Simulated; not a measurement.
Input for the program: R-PBE0/def2-TZVPPD on HCl (SMILES Cl) with ghost functions, monomers drawn apart or pushed together. Files ending in .json are basis or fitting sets from the Basis Set Exchange.

Input:
```yaml
crystal:
  periodic: [false, false, false]
  atoms:
    - {symbol: Cl, position_ang: [-0.16304302, 0.37938654, -0.10163354]}
    - {symbol: H, position_ang: [0.96354067, -0.22873307, -0.19614664]}
basis:
  gaussian:
    orbitals: def2-TZVPPD.json
    ghost_atoms:
      - {symbol: Cl, position_ang: [0.34506958, 0.15185747, 3.35369859]}
      - {symbol: H, position_ang: [-0.02798022, 0.33719019, 2.13483899]}
hamiltonian:
  xc: {name: PBE0}
scf: {lower_state_search: off}
```

The head of its log:

```
WARN dft: RAYON_NUM_THREADS=1 ignored (pool sized by the plan → 1); use --threads N
Functional definition: PBE0
these checks for a lower state are left out or cut short: stability, starts, cluster_reference, orbital_swaps, neighbouring_geometries, increment
integrals: 0.05 GiB planned
768 factors; their error is unknown
mean field: 0.40 GiB planned
mean field evaluation 1: about -12535.1237 eV, gradient 9.5e0 eV
mean field evaluation 2: about -12535.1957 eV, gradient 9.0e0 eV
```

Q: What total energy does the run end on?

A: -460.6668 hartree.
